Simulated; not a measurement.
Results of PBE (plane waves, PAW) for fcc Al.

A relaxed, unreconstructed slab of the (221) face has 18 atoms, two equal faces of 24.491 Å² each and an energy of -9672.1612 eV. A bulk cell of 18 atoms with the same orientation and in-plane k mesh has -9675.0578 eV. Energies are extrapolated to zero smearing.

Numerical settings: plane-wave cutoff 500 eV, 8×20×1 k mesh (along the axes of the cell as run), Fermi–Dirac smearing 0.1 eV, scalar-relativistic PAW data made under PBE.

Worked out: γ = (E_slab − N E_bulk per atom)/2A = [-9672.1612 − 18 × (-9675.0578/18)]/(2 × 24.491) = 0.0591 eV/Å². With 16.022 J/m² per eV/Å² this is 0.95 J/m², or 1.45 eV per surface cell and face.
